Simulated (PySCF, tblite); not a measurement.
# vinyl formate (C₃H₄O₂): isotopologues and vibrational averages

How do isotopes change the rotational constants and shieldings of vinyl formate (C₃H₄O₂) (`C=COC=O`)?

Computed with tblite 0.8.0 (tight binding) and PySCF 2.14.0 (DFT, with response routines of our own); each step states its level. Atoms count from 0 throughout.

### Step 1. The molecule as given

9 atoms, charge 0, multiplicity 1; geometry from: force field or distance geometry start.

Bonds of the start (Å): C0–C1 1.28, C0–H5 1.14, C0–H6 1.12, C1–H7 1.07, C1–O2 1.41, C3–H8 1.08, C3–O4 1.28, O2–C3 1.33.

### Step 2. GFN2-xTB relaxation, lowest of a short conformer search

The job: settings as JSON, then the geometry in Å.

```
{"job": {"xc": "GFN2-xTB", "basis": "xTB", "kind": "relax"}, "charge": 0, "multiplicity": 1}
C     -1.683300     0.036400     0.195900
C     -0.531700    -0.365700    -0.181700
O      0.540800     0.545700    -0.154500
C      1.809500     0.369800    -0.523500
O      2.174400    -0.828500    -0.770900
H     -2.605600    -0.628900     0.237000
H     -1.832100     1.126300     0.423900
H     -0.350700    -1.406500    -0.364200
H      2.532900     1.175500    -0.462300
```

On the command line:

```console
$ OMP_NUM_THREADS=1 python ens_run.py task.json out
```

This one command runs the whole study; its stages follow in the order run.

Output:

```text
step      E/eV     max force
  0    -449.75790    6.607
  1    -449.94400    6.980
  2    -450.27746    1.917
  3    -450.33597    1.742
  4    -450.39725    0.731
  5    -450.44812    0.433
  6    -450.46394    0.336
  7    -450.47568    0.249
  8    -450.48129    0.185
  9    -450.48427    0.147
 10    -450.48553    0.137
 11    -450.48743    0.150
 12    -450.49048    0.272
 13    -450.49456    0.329
 14    -450.49794    0.223
 15    -450.49973    0.104
 16    -450.50056    0.091
 17    -450.50129    0.108
 18    -450.50187    0.091
 19    -450.50229    0.061
 20    -450.50275    0.063
 21    -450.50336    0.090
 22    -450.50390    0.084
 23    -450.50413    0.035
 24    -450.50419    0.021
 25    -450.50421    0.018
 26    -450.50424    0.024
 27    -450.50426    0.017
 28    -450.50427    0.005
 29    -450.50427    0.003
```

Gain 0.746 eV; displacement 0.12 Å root mean square.

### Step 3. Tight optimisation and Hessian

The job: settings as JSON, then the geometry in Å.

```
{"job": {"xc": "PBE0", "basis": "pcSseg-1", "grid": 2, "temperatures": [300, 400], "kind": "geom"}, "charge": 0, "multiplicity": 1}
C     -1.704310     0.071295     0.190524
C     -0.476405    -0.284306    -0.134135
O      0.547265     0.642696    -0.165108
C      1.765562     0.230770    -0.498147
O      2.096809    -0.880184    -0.784323
H     -2.495959    -0.653162     0.212835
H     -1.944567     1.089385     0.440378
H     -0.177949    -1.292028    -0.393465
H      2.443800     1.099509    -0.468723
```

Output:

```text
step   0  E = -7260.5535304 eV  max force = 0.86582
step   1  E = -7260.5701924 eV  max force = 0.22602
step   2  E = -7260.5711574 eV  max force = 0.04197
step   3  E = -7260.5711773 eV  max force = 0.00509
step   4  E = -7260.5711778 eV  max force = 0.00072
step   5  E = -7260.5711778 eV  max force = 0.00072
step   6  E = -7260.5711778 eV  max force = 0.00006
harmonic wavenumbers (cm-1): 90.3 250.0 304.9 442.3 733.6 815.4 893.5 908.8 1002.6 1034.7 1150.6 1229.7 1317.5 1400.3 1415.8 1733.8 1853.7 3089.0 3182.4 3234.7 3283.9
```

Run time: 5.4 min. Hardware: 1 thread of Intel Xeon Platinum 8488C, shared host; peak memory 0.55 GiB.

### Step 4. Displacements along the modes, parent

The job: settings as JSON, then the geometry in Å.

```
{"job": {"xc": "PBE0", "basis": "pcSseg-1", "grid": 2, "temperatures": [300, 400], "kind": "vib", "mass_numbers": [12, 12, 16, 12, 16, 1, 1, 1, 1]}, "charge": 0, "multiplicity": 1}
C     -1.704191     0.075677     0.191506
C     -0.476791    -0.290810    -0.135368
O      0.534496     0.646367    -0.161652
C      1.772360     0.232407    -0.499232
O      2.086702    -0.883865    -0.782691
H     -2.496893    -0.665042     0.210820
H     -1.941125     1.106184     0.442866
H     -0.167238    -1.298620    -0.397342
H      2.446925     1.101676    -0.469069
```

Output:

```text
mode    cm-1    km/mol   phi_rrr   E(+)/cm-1  E(-)/cm-1
  1     90.34     1.19      -1.1      30.63      30.42
  2    250.00     9.68     -46.9      43.71      47.09
  3    304.93    28.56      -0.1      56.54      56.56
  4    442.32     0.47     -24.6      79.12      80.88
  5    733.56     1.97       0.0     133.51     133.60
  6    815.35     8.40      21.6     147.58     146.03
  7    893.51     4.75    -107.3     157.47     165.20
  8    908.83    63.67      -0.3     166.09     166.05
  9   1002.62    28.83       0.5     182.34     182.32
 10   1034.74     0.01       0.1     188.01     187.96
 11   1150.63    16.35     -92.5     203.90     210.55
 12   1229.74   597.14    -181.2     215.18     228.23
 13   1317.53    10.16      19.6     238.37     236.95
 14   1400.27     1.22      32.4     253.47     251.13
 15   1415.84     7.44      27.0     256.04     254.12
 16   1733.85    90.32     367.4     325.82     299.38
 17   1853.74   381.78     569.0     355.03     314.12
 18   3089.04    39.59    1949.0     631.63     491.81
 19   3182.44     1.43   -1283.3     529.17     621.45
 20   3234.70     8.01   -1849.6     520.88     653.66
 21   3283.90     0.25    -409.6     579.22     608.63
```

Run time: 6 min. Hardware: 1 thread of Intel Xeon Platinum 8488C, shared host; peak memory 0.5 GiB.

### Step 5. Displacements along the modes, 2H at atom 6

The job, as its differences from that of step 4:

```diff
@@ -1,2 +1,2 @@
-{"job": {"xc": "PBE0", "basis": "pcSseg-1", "grid": 2, "temperatures": [300, 400], "kind": "vib", "mass_numbers": [12, 12, 16, 12, 16, 1, 1, 1, 1]}, "charge": 0, "multiplicity": 1}
+{"job": {"xc": "PBE0", "basis": "pcSseg-1", "grid": 2, "temperatures": [300, 400], "kind": "vib", "mass_numbers": [12, 12, 16, 12, 16, 1, 2, 1, 1]}, "charge": 0, "multiplicity": 1}
 C     -1.704191     0.075677     0.191506
```

Output:

```text
mode    cm-1    km/mol   phi_rrr   E(+)/cm-1  E(-)/cm-1
  1     83.41     1.31      -0.9      25.12      24.92
  2    245.06     9.29      41.2      46.00      43.04
  3    302.20    26.84       0.1      56.04      56.03
  4    404.84     0.39      23.9      74.07      72.36
  5    676.46     7.52       0.5     122.31     122.34
  6    788.42     7.84      24.0     142.87     141.14
  7    811.54    66.67       0.2     148.90     148.86
  8    857.44     4.33      79.4     157.35     151.64
  9    982.61     3.83       0.8     178.99     178.99
 10   1034.63     0.19      -0.1     187.94     188.00
 11   1084.06    23.62     -92.8     191.82     198.50
 12   1218.66   377.73    -193.9     212.71     226.66
 13   1254.82   222.35     -36.5     224.78     227.41
 14   1351.57     0.93      -0.4     243.80     243.82
 15   1409.68     7.68     -12.5     253.81     254.76
 16   1707.50    83.28    -350.7     295.20     320.44
 17   1853.64   385.21    -570.0     314.07     355.05
 18   2380.29     2.43    1164.6     473.04     389.36
 19   3089.05    39.55    1949.1     631.63     491.80
 20   3229.34     7.95     980.3     619.81     549.42
 21   3251.08     1.23   -1483.0     535.21     641.77
```

Run time: 5.5 min. Hardware: 1 thread of Intel Xeon Platinum 8488C, shared host; peak memory 0.56 GiB.

### Step 6. Displacements along the modes, 13C at atom 1

The job, as its differences from that of step 5:

```diff
@@ -1,2 +1,2 @@
-{"job": {"xc": "PBE0", "basis": "pcSseg-1", "grid": 2, "temperatures": [300, 400], "kind": "vib", "mass_numbers": [12, 12, 16, 12, 16, 1, 2, 1, 1]}, "charge": 0, "multiplicity": 1}
+{"job": {"xc": "PBE0", "basis": "pcSseg-1", "grid": 2, "temperatures": [300, 400], "kind": "vib", "mass_numbers": [12, 13, 16, 12, 16, 1, 1, 1, 1]}, "charge": 0, "multiplicity": 1}
 C     -1.704191     0.075677     0.191506
```

Output:

```text
mode    cm-1    km/mol   phi_rrr   E(+)/cm-1  E(-)/cm-1
  1     89.36     1.19      -1.1      29.92      29.71
  2    248.82     9.64     -46.6      43.50      46.86
  3    304.90    28.53       0.1      56.55      56.53
  4    438.00     0.46      24.6      80.10      78.34
  5    725.33     1.89      -0.1     132.07     131.98
  6    814.72     7.97     -20.5     145.95     147.42
  7    889.52     4.98     112.0     164.63     156.56
  8    907.35    61.81       0.3     165.80     165.83
  9    998.82    30.81       0.5     181.60     181.58
 10   1034.73     0.00       0.1     188.01     187.95
 11   1136.10    22.21      87.9     207.79     201.47
 12   1226.79   586.26     221.5     229.18     213.24
 13   1315.49    13.41     -17.5     236.64     237.91
 14   1396.44     0.41     -40.5     250.12     253.04
 15   1412.43     7.14       8.3     254.84     254.28
 16   1701.85    77.61    -352.8     294.12     319.51
 17   1853.46   387.88    -571.0     314.00     355.06
 18   3089.03    39.68   -1949.0     491.80     631.63
 19   3182.31     1.47   -1273.9     529.46     621.07
 20   3224.21     7.84   -1851.4     518.94     651.85
 21   3283.66     0.18    -400.6     579.54     608.30
```

It took 6.1 min on 1 thread of Intel Xeon Platinum 8488C, shared host; peak memory 0.56 GiB.

### Step 7. Vibrational averages by isotopologue

The job: settings as JSON, then the geometry in Å.

```
{"job": {"xc": "PBE0", "basis": "pcSseg-1", "grid": 2, "temperatures": [300, 400], "kind": "iso"}, "charge": 0, "multiplicity": 1}
C     -1.704191     0.075677     0.191506
C     -0.476791    -0.290810    -0.135368
O      0.534496     0.646367    -0.161652
C      1.772360     0.232407    -0.499232
O      2.086702    -0.883865    -0.782691
H     -2.496893    -0.665042     0.210820
H     -1.941125     1.106184     0.442866
H     -0.167238    -1.298620    -0.397342
H      2.446925     1.101676    -0.469069
```

Output:

```text
parent
  Be/MHz 20853.722 3189.059 2766.059
  B0/MHz 20734.0 3165.802 2748.501
  ZPE/cm-1 14683.9
  <sigma>(0 K)/ppm 77.815 34.314 52.803 21.437 -126.801 26.080 25.657 23.140 23.146
2H at atom 6
  Be/MHz 20279.589 3054.222 2654.447
  B0/MHz 20155.416 3032.982 2638.455
  ZPE/cm-1 14008.2
  <sigma>(0 K)/ppm 78.069 34.385 53.048 21.449 -126.661 26.092 25.743 23.144 23.146
13C at atom 1
  Be/MHz 20740.359 3171.797 2751.078
  B0/MHz 20620.697 3148.624 2733.599
  ZPE/cm-1 14636.7
  <sigma>(0 K)/ppm 77.852 34.351 52.863 21.439 -126.793 26.082 25.659 23.142 23.146
```

Rotational constants (MHz) at equilibrium and in the ground state:

| isotopologue | Be | B0 | zero-point change (cm⁻¹) |
| --- | --- | --- | --- |
| parent | 20853.7, 3189.1, 2766.1 | 20734.0, 3165.8, 2748.5 | 0.0 |
| 2H at atom 6 | 20279.6, 3054.2, 2654.4 | 20155.4, 3033.0, 2638.5 | -675.8 |
| 13C at atom 1 | 20740.4, 3171.8, 2751.1 | 20620.7, 3148.6, 2733.6 | -47.3 |

Shieldings of the first species (ppm): at equilibrium, the vibrational parts at 0 K, and the averages:

| atom | equilibrium | anharmonic | harmonic | 0 K | 300 K | 400 K |
| --- | --- | --- | --- | --- | --- | --- |
| C0 | 81.94 | 0.14 | -4.26 | 77.82 | 76.95 | 76.55 |
| C1 | 38.39 | -0.61 | -3.47 | 34.31 | 33.10 | 32.48 |
| O2 | 65.36 | -2.50 | -10.05 | 52.80 | 52.04 | 51.41 |
| C3 | 24.25 | -0.65 | -2.16 | 21.44 | 20.90 | 20.61 |
| O4 | -111.65 | -2.13 | -13.02 | -126.80 | -131.81 | -134.44 |
| H5 | 26.53 | -0.03 | -0.42 | 26.08 | 26.06 | 26.05 |
| H6 | 26.14 | 0.10 | -0.58 | 25.66 | 25.63 | 25.62 |
| H7 | 23.55 | 0.05 | -0.46 | 23.14 | 23.27 | 23.32 |
| H8 | 23.67 | -0.11 | -0.42 | 23.15 | 23.14 | 23.13 |

Isotope effects on the shieldings at 0 K (ppb; positive means more shielded):

| atom | 2H at atom 6 | 13C at atom 1 |
| --- | --- | --- |
| C0 | 254 | 36 |
| C1 | 71 | 37 |
| O2 | 245 | 60 |
| C3 | 12 | 3 |
| O4 | 140 | 8 |
| H5 | 12 | 2 |
| H6 | 87 | 2 |
| H7 | 5 | 3 |
| H8 | 1 | 0 |

### Step 8. Results

| quantity | value |
| --- | --- |
| point group | Cs |
| B0 of the first species | 20734.0, 3165.8, 2748.5 MHz |
| zero-point energy | 14684 cm⁻¹ |
| zero-point change of σ(O4) | -15.16 ppm |

What this shows: Zero-point motion changes the shielding of O4 most, by -15.16 ppm. The largest secondary isotope effect is 254 ppb on C0, 1 bond from the change (2H at atom 6). The job flags a low mode; perturbation theory is less sure for low modes. Internal rotors are held in one well.
